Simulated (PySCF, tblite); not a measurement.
Isomers of C6H5 (doublet state), one GFN2-xTB conformer each. Single-point energies are computed at B3LYP/pcH-1 (PySCF, gas phase, no added dispersion term), electronic only. GFN2-xTB treats the open shell by occupation alone, and not every SCF solution was tested for stability.

Question: Rank them by B3LYP/pcH-1 energy, lowest first (kcal/mol).
A. `[C](/C=C\C#C)=C` [radical]
B. `[CH]=C1C=CC=C1` [radical]
C. `C=C1[C]=CC=C1` [radical]
D. `[H]/[C:1]=[CH:2]\[CH:3]=[CH:4]/[C:5]#[CH:6]` (doublet state) with C1–C2–C3–C4 180°

Answer: B (0.0), C (5.2), A (11.0), D (29.0).

GFN2-xTB itself gives, in the same order: 0.0, 6.1, 13.1, 36.5. Both levels put the same isomer lowest; measured from each level's own lowest isomer, the values differ by up to 7.5 kcal/mol ([H]/[C]=C\C=C/C#C: 36.5 against 29.0).

Question: What happens when harmonic zero-point energies from GFN2-xTB frequencies are added?

Answer: 
```tsv
SMILES	ZPE (kcal/mol)	electronic (kcal/mol)	with ZPE (kcal/mol)
[CH]=C1C=CC=C1	51.4	0.0	0.0
C=C1[C]=CC=C1	51.9	5.2	5.7
C#C/C=C\[C]=C	48.8	11.0	8.4
[H]/[C]=C\C=C/C#C	49.1	29.0	26.6
```

The zero-point energies span 3.1 kcal/mol. The order is unchanged.

Wall-clock times with 11 atoms in the input: PySCF (4 runs), 22 to 31 s each. They ran on one thread of Arm Neoverse V1 or Arm Neoverse V2. Each time covers all that its run computed. The hosts were shared, so the times are rough.
